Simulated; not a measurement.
[BMeH3]- (CH₆B⁻). Charge -1, multiplicity 1. Geometry relaxed at PBE-D4/def2-TZVPD.

```xyz
8

B     0.4023   -0.5494   -0.4572
C    -0.4073    0.5562    0.4629
H     0.2733    1.1871    1.0704
H    -1.1099    0.0836    1.1794
H    -1.0142    1.2568   -0.1462
H    -0.3983   -1.2395   -1.1236
H     1.0737   -1.3170    0.2647
H     1.1804    0.0221   -1.2504
```

**Question.** Estimate the harmonic wavenumbers at RKS PBE-D4/def2-TZVPD (unscaled). Is this a minimum?

**Answer.** 271, 615, 615, 797, 987, 987, 1088, 1113, 1113, 1216, 1420, 1420, 2176, 2177, 2207, 2873, 2919, 2919 cm⁻¹. Yes, no mode is imaginary beyond noise. Zero-point energy 161.0 kJ/mol. Hardware: 2 threads of Arm Neoverse V1 on a shared host. Wall time 38 s.
